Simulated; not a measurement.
Reactions of `C1CSCO1`.

Calculated with an electronic-structure code (gas phase, PBE0-D4/def2-TZVP geometries, no zero-point term in ΔE). CCSD(T)/CBS adds triple-zeta CCSD(T) − MP2 to the extrapolated MP2 energy (def2 sets, frozen cores). This one scheme is used for every species, atoms too. For atomizations the MP2-based limit and the directly extrapolated one differ by several kJ/mol either way, and by 10 to 25 for some Ge, Se and Sn compounds, so smaller differences from it don't rank the levels. No spin–orbit coupling; open shells (•) take unrestricted orbitals. Spin–orbit coupling would lower the free atoms: a little for C, O, S. Each species was taken in one conformer, which may not be the lowest.

Order these by ΔE at CCSD(T)/CBS, lowest first. (An estimate is asked.)
A. `C1CSCO1` → `CCC(=O)S`
B. `C1CSCO1` → `C/C(S)=C/O`
C. `C1CSCO1` → `SCC1CO1`
D. `C1CSCO1` → `C=C(O)SC`
E. `C1CSCO1` → 3 C• + 6 H• + O• + S•
F. `C1CSCO1` → `C=C(S)OC`

A (-14.7 kcal/mol), B (+2.5 kcal/mol), D (+5.2 kcal/mol), F (+14.4 kcal/mol), C (+19.5 kcal/mol), E (+1025.9 kcal/mol).

Largest T1 diagnostic: 0.014, for `CCC(=O)S`.

Wall times of runs on species here (11 atoms): PBE0-D4/def2-TZVP relaxation (6 runs), 17 to 40 s each; PBE0-D4/def2-TZVP vibrational analysis (2 runs), 2.4 to 2.7 min each. They ran on 4 threads of Arm Neoverse V1 or Arm Neoverse V2. The hosts were shared, and the program was a development build.
